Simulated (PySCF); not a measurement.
Method: PBE-D3(BJ)/def2-TZVP // B3LYP-D3(BJ)/def2-SVP (PySCF). All species are isolated molecules in the gas phase. 

Reference species (SMILES): `N` (neutral, multiplicity 1).

```
Quantity         Result
-------------  --------
HOMO           -6.07 eV
dipole moment    1.75 D
```

Changed species: `c1ccncc1` (free base pyridine; the reference has free base NH3).

Predict the effect on the HOMO and dipole moment.

the HOMO rises by 0.23 eV, to -5.84 eV; the dipole moment rises by 0.41 D, to 2.16 D.
